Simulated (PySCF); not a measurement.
Species: C4H3Cl.
Bonds: Cl1–C2, C2–C3 (double), C3–C4, C4–C5 (double), C3–C5. Hydrogens: H6 on C2; H7 on C4; H8 on C5.

Computed, not measured: PySCF, PBE0-D3(BJ)/def2-SVP geometry optimisation, gas phase.

(1) What internal coordinates does the optimisation give?

Answers

(1) 
| bond | length (bohr) | order |
| --- | --- | --- |
| Cl1–C2 | 3.289 | single |
| C2=C3 | 2.509 | double |
| C3–C4 | 2.715 | single |
| C4=C5 | 2.494 | double |
| C3–C5 | 2.717 | single |
| C2–H6 | 2.059 | single |
| C4–H7 | 2.054 | single |
| C5–H8 | 2.055 | single |

Orders are formal, as drawn. A selection of angles:
| angle | degrees |
| --- | --- |
| Cl1–C2–C3 | 121.6 |
| Cl1–C2–H6 | 114.9 |
| C3–C2–H6 | 123.4 |
| C2–C3–C4 | 152.4 |
| C2–C3–C5 | 152.9 |
| C4–C3–C5 | 54.7 |
| C3–C4–C5 | 62.7 |
| C3–C4–H7 | 148.2 |
| C5–C4–H7 | 149.1 |
| C4–C5–H8 | 148.8 |
| C3–C5–C4 | 62.6 |
| C3–C5–H8 | 148.6 |

Dihedral angles: Cl1–C2–C3–C4 0° (synperiplanar); C2–C3–C4–C5 180° (antiperiplanar); C2–C3–C5–C4 180° (antiperiplanar).

The C–C distances run from 1.320 Å (C4=C5, drawn double) to 1.438 Å (C3–C5, drawn single), a spread of 0.118 Å. The 3-membered ring C3–C4–C5 has internal angles of 54.7° to 62.7°. The 5 heavy atoms lie in one plane (0.000 Å rms).

Point group: Cs (every atom within 0.08 Å of its image). Not checked by PBE0-D3(BJ)/def2-SVP frequencies.

Hardware: one thread of an x86-64 server, no GPU, shared host. Cost: 7.5 s of wall time. That covers the optimisation of the geometry.
